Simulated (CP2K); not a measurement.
**GFN2-xTB run of BNH2Cl (SMILES N[B]Cl)**

Aim: the vertical electron affinity of BNH2Cl at GFN2-xTB, from 2 runs. 

The results are computed with CP2K 2026.2.

2 further runs of the same task are left out: 2 set aside as unsound or not needed.

## Step 1: The molecule

The species is BNH2Cl (5 atoms), meant as a doublet with charge 0. SMILES: `N[B]Cl`. The coordinates come from a PBE0-D4/def2-TZVP relaxation. This is one conformer, not always the lowest.

Bond lengths: N1–B2 1.376 Å, B2–Cl3 1.746 Å, N1–H4 1.005 Å, N1–H5 1.010 Å. Angles: N1–B2–Cl3 124.3°, B2–N1–H4 122.3°, B2–N1–H5 123.4°, H4–N1–H5 114.3°.

## Step 2: Energy and forces at GFN2-xTB

Input file molecule.inp:

```
&FORCE_EVAL
 METHOD Quickstep
 &DFT
  MULTIPLICITY 2
  UKS T
  &QS
   METHOD XTB
   EPS_DEFAULT 1.0E-10
   &XTB
    GFN_TYPE TBLITE
    &TBLITE
     METHOD GFN2
    &END TBLITE
    CHECK_ATOMIC_CHARGES F
   &END XTB
  &END QS
  &POISSON
   PERIODIC NONE
   POISSON_SOLVER ANALYTIC
  &END POISSON
  &SCF
   SCF_GUESS ATOMIC
   EPS_SCF 1.0E-07
   MAX_SCF 150
   ADDED_MOS 4
   &DIAGONALIZATION
    ALGORITHM STANDARD
   &END DIAGONALIZATION
   &MIXING
    METHOD DIRECT_P_MIXING
    ALPHA 0.4
   &END MIXING
   &SMEAR ON
    METHOD FERMI_DIRAC
    ELECTRONIC_TEMPERATURE [K] 300
   &END SMEAR
  &END SCF
  &PRINT
   &MOMENTS
    PERIODIC F
    REFERENCE COM
    MAX_MOMENT 1
   &END MOMENTS
   &MO ON
    ENERGIES T
    OCCUPATION_NUMBERS T
    NDIGITS 6
    &EACH
     QS_SCF 0
    &END EACH
    ADD_LAST NUMERIC
   &END MO
   &HIRSHFELD OFF
   &END HIRSHFELD
  &END PRINT
 &END DFT
 &SUBSYS
  &CELL
   ABC 18.5 18.5 17.8
   PERIODIC NONE
  &END CELL
  &COORD
   UNIT bohr
   N     -0.6311685     0.7787561    -0.4850927
   B     -0.1859491    -1.0291448     1.3311231
   Cl     2.5382801    -2.8841000     1.4826791
   H     -2.2236407     1.8139481    -0.5160842
   H      0.5967755     1.1812678    -1.8908600
  &END COORD
  &TOPOLOGY
   &CENTER_COORDINATES
   &END CENTER_COORDINATES
  &END TOPOLOGY
 &END SUBSYS
 &PRINT
  &FORCES ON
  &END FORCES
 &END PRINT
&END FORCE_EVAL

&GLOBAL
 PROJECT molecule
 RUN_TYPE ENERGY_FORCE
 PRINT_LEVEL MEDIUM
&END GLOBAL
```

Launch:

```
$ OMP_NUM_THREADS=1 cp2k.psmp -i molecule.inp -o molecule.out
```

The program printed, cut to the lines that bear on the results:

```text
CP2K| version string:                                       CP2K version 2026.2
[...]
 GLOBAL| Method name                                                        CP2K
[...]
 GLOBAL| Run type                                                   ENERGY_FORCE
[...]
                             - Atoms:                                          5
[...]
                             - Spherical basis functions:                     19
[...]
 Number of electrons:                                                          9
[...]
  *** SCF run converged in    20 steps ***
[...]
  Fermi energy:                                                -0.28821783315091
[...]
 TB_DIPOLE| Moment [Debye]         -2.15218349       2.06538170      -0.83413191
 TB_DIPOLE| Derivative [a.u.]       0.00000000       0.00000000       0.00000000
[...]
 ENERGY| Total FORCE_EVAL ( QS ) energy [hartree]             -9.700484357167969
 FORCES| Atomic forces [hartree/bohr]
 FORCES|   Atom     x               y               z               |f|
 FORCES|      1  3.37173790E-03 -3.30088148E-03  1.38203519E-03   4.91675261E-03
 FORCES|      2  5.79473681E-04 -6.70315616E-03  7.53375340E-03   1.01007689E-02
 FORCES|      3 -4.60219352E-03  6.05241185E-03 -3.72445180E-03   8.46660591E-03
 FORCES|      4  1.12036183E-03  1.51410559E-03 -2.64019760E-03   3.24320362E-03
 FORCES|      5 -4.69379884E-04  2.43752020E-03 -2.55113920E-03   3.55951309E-03
 FORCES| Sum    -1.11022302E-16 -6.20163643E-17  3.77302356E-17
 FORCES| Total atomic force                                       1.32648226E-16
[...]
```

It took 0.93 s on 1 thread of Intel Xeon 6975P-C (Granite Rapids), shared host; peak memory 0.19 GiB.

## Step 3: The singlet anion at the same level

Input file qs.inp:

```
&GLOBAL
  PROJECT_NAME qs
  RUN_TYPE ENERGY_FORCE
  PRINT_LEVEL MEDIUM
&END GLOBAL

&FORCE_EVAL
  METHOD QS
  &DFT
    CHARGE -1
    MULTIPLICITY 1
    &QS
      METHOD XTB
      EPS_DEFAULT 1.0E-10
      &XTB
        GFN_TYPE TBLITE
        &TBLITE
          METHOD GFN2
        &END TBLITE
        CHECK_ATOMIC_CHARGES F
      &END XTB
    &END QS
    &POISSON
      PERIODIC NONE
      POISSON_SOLVER ANALYTIC
    &END POISSON
    &SCF
      SCF_GUESS ATOMIC
      EPS_SCF 1.0E-07
      MAX_SCF 150
      ADDED_MOS 2
      &DIAGONALIZATION
        ALGORITHM STANDARD
      &END DIAGONALIZATION
      &MIXING
        METHOD DIRECT_P_MIXING
        ALPHA 0.4
      &END MIXING
      &SMEAR ON
        METHOD FERMI_DIRAC
        ELECTRONIC_TEMPERATURE [K] 300
      &END SMEAR
    &END SCF
    &PRINT
      &MOMENTS
        PERIODIC F
        REFERENCE COM
        MAX_MOMENT 1
      &END MOMENTS
      &MO ON
        ENERGIES T
        OCCUPATION_NUMBERS T
        NDIGITS 6
        &EACH
          QS_SCF 0
        &END EACH
        ADD_LAST NUMERIC
      &END MO
      &HIRSHFELD OFF
      &END HIRSHFELD
    &END PRINT
  &END DFT
  &SUBSYS
    &CELL
      ABC [angstrom] 18.5 18.5 17.8
      PERIODIC NONE
    &END CELL
    &COORD
      UNIT bohr
      N     -0.6311685     0.7787561    -0.4850927
      B     -0.1859491    -1.0291448     1.3311231
      Cl     2.5382801    -2.8841000     1.4826791
      H     -2.2236407     1.8139481    -0.5160842
      H      0.5967755     1.1812678    -1.8908600
    &END COORD
    &TOPOLOGY
      &CENTER_COORDINATES
      &END CENTER_COORDINATES
    &END TOPOLOGY
  &END SUBSYS
  &PRINT
    &FORCES ON
    &END FORCES
  &END PRINT
&END FORCE_EVAL
```

Launch:

```
$ OMP_NUM_THREADS=1 cp2k.psmp -i qs.inp -o qs.out
```

The program printed, cut to the lines that bear on the results:

```text
CP2K| version string:                                       CP2K version 2026.2
[...]
 GLOBAL| Method name                                                        CP2K
[...]
 GLOBAL| Run type                                                   ENERGY_FORCE
[...]
                             - Atoms:                                          5
[...]
                             - Spherical basis functions:                     19
[...]
 Number of electrons:                                                         18
[...]
  *** SCF run converged in    14 steps ***
[...]
  Fermi energy:                                                 0.10736685663906
[...]
 TB_DIPOLE| Moment [Debye]         -0.63770281       0.17153591       0.27715849
 TB_DIPOLE| Derivative [a.u.]       0.00000000       0.00000000       0.00000000
[...]
 ENERGY| Total FORCE_EVAL ( QS ) energy [hartree]             -9.823710142927210
 FORCES| Atomic forces [hartree/bohr]
 FORCES|   Atom     x               y               z               |f|
 FORCES|      1  1.08409609E-02  1.04139360E-02 -2.05786192E-02   2.54844279E-02
 FORCES|      2 -7.54920454E-02 -1.08314636E-02  6.98763771E-02   1.03436346E-01
 FORCES|      3  5.21163014E-02 -1.81739501E-02 -1.77038241E-02   5.79640123E-02
 FORCES|      4  1.30450211E-03  3.17228394E-03 -4.75538875E-03   5.86334660E-03
 FORCES|      5  1.12302810E-02  1.54191937E-02 -2.68385451E-02   3.29268621E-02
 FORCES| Sum    -5.72458747E-17 -1.21430643E-17  2.08166817E-17
 FORCES| Total atomic force                                       6.21118219E-17
[...]
```

Wall time 0.97 s (1 thread of Intel Xeon 6975P-C (Granite Rapids), shared host); peak memory 0.19 GiB.

## Step 4: Results

At GFN2-xTB:

```
                                                 quantity        value
                             doublet BNH2Cl: total energy  -9.70048 Eh
doublet BNH2Cl: dipole moment (from atomic charges alone)       3.10 D
       doublet BNH2Cl: HOMO energy (highest over α and β)     -8.31 eV
        doublet BNH2Cl: LUMO energy (lowest over α and β)     -7.37 eV
                 doublet BNH2Cl: largest force on an atom   0.519 eV/Å
                              singlet anion: total energy  -9.82371 Eh
                               singlet anion: HOMO energy      0.80 eV
                               singlet anion: LUMO energy      3.82 eV
                             singlet anion: HOMO–LUMO gap      3.01 eV
                  singlet anion: largest force on an atom   5.319 eV/Å
        vertical electron affinity (to the singlet anion)     3.353 eV
```

In words: At fixed nuclei the extra electron is bound by 3.35 eV (324 kJ/mol). The largest force (doublet BNH2Cl) is 0.52 eV/Å: the shape isn't a stationary point for this species at this level. A minimal valence basis can't be trusted even for the sign of an electron affinity. No empirical shift is applied, and without it xTB methods put this difference several eV too high. The dipole (doublet BNH2Cl) comes from point charges on the atoms alone, without atomic dipoles, so it is partial. The HOMO (singlet anion) lies at positive energy, 0.80 eV: the electron is unbound at this level or held by a compact basis; values depend on the basis.
